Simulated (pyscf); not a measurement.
H₂O + HO–SiH₂–O–SiH: [singlet] → HO–SiH₂–O–SiH₂–OH, an insertion (singlet surface; H–O broken, O–Si, H–Si formed). Structures and frequencies: ωB97X-D3(BJ)/def2-SVP in PySCF. Energies in eV from the separated reactants.

Small-basis levels: PySCF, no dispersion term, spherical d functions. 

Problem. Quick HF/3-21G single points give ΔE‡ = 0.95 eV and ΔE = -2.92 eV. What does ωB97M-D3(BJ)/def2-TZVP give, and how far is the quick result from it?

Solution. ωB97M-D3(BJ)/def2-TZVP gives ΔE‡ = 0.47 eV and ΔE = -3.10 eV. HF/3-21G lies 0.47 eV over it in the barrier and 0.18 eV over it in the reaction energy, so on this step it does not hold to within 0.13 eV. ωB97M-D3(BJ)/def2-TZVP has limits of its own. On the reactant side the descent ends in an adduct with a O–Si contact (not fully relaxed), 0.80 eV under the separated species and 1.18 eV under the saddle at ωB97X-D3(BJ)/def2-TZVP. What is counted as formed (O–Si) is already present as a longer contact in the reactant adduct; forming that adduct is a step of its own. At ωB97X-D3(BJ)/def2-TZVP the barrier from the zero used here is 0.37 eV. HO–SiH₂–O–SiH: [singlet] lies 0.61 eV over its isomer HO–Si:–O–SiH₃ [singlet] (electronic energy, ωB97M-D3(BJ)/def2-TZVP). One saddle was located; it need not be the lowest between these sides.
